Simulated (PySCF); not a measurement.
C₄H₅, doublet, geometry from GFN2-xTB.

The PySCF input:
```python
from pyscf import gto, scf

mol = gto.M(
    atom='''
C     0.036436    1.135232    0.300912
C     0.063321   -1.140754    0.274404
C     0.784348    0.013059   -0.325761
C    -0.657227   -0.002615   -0.442038
H    -0.059110    1.197184    1.381706
H     0.070776    2.094855   -0.195781
H    -0.030438   -1.230098    1.353436
H     0.120179   -2.087472   -0.244492
H    -1.462673   -0.004000   -1.139967
''',
    basis='6-31g',
    charge=0,
    spin=1,
    verbose=5,
)

mf = scf.ROHF(mol)
mf.kernel()
```

Task: Estimate the Mulliken (on the basis functions themselves) charges in atom order that HF/6-31G in PySCF returns for this input.

Result: C1 -0.37, C2 -0.37, C3 0.08, C4 -0.25, H5 0.16, H6 0.18, H7 0.16, H8 0.18, H9 0.21

Task: Estimate the total energy that HF/6-31G returns for this input.

Result: -154.1300 Eh

These values belong to the state on which the SCF converged, which isn't shown to be the lowest.
